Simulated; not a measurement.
Results of PBEsol (PAW) for rock-salt MgSe.

Run with plane-wave cutoff 500 eV, 12×12×12 k mesh, gaussian smearing 0.02 eV, scalar-relativistic PAW data made under PBE.

Cell (relaxed at this level):

Space group Fm-3m (No. 225); a = b = c = 5.450 Å, α = β = γ = 90.00°

```tsv
atom	site	symmetry	x	y	z
Mg	4a	m-3m	0.0000	0.0000	0.0000
Se	4b	m-3m	0.5000	0.5000	0.5000
```
(The calculation used a cell of 2 atoms; values per cell refer to that cell.)

### Question
Predict the band gap.

### Answer

- band gap = 1.78 eV (on the SCF k mesh)

Spin–orbit coupling is not included.

Cost on a shared machine: around 21 core-seconds (rough).
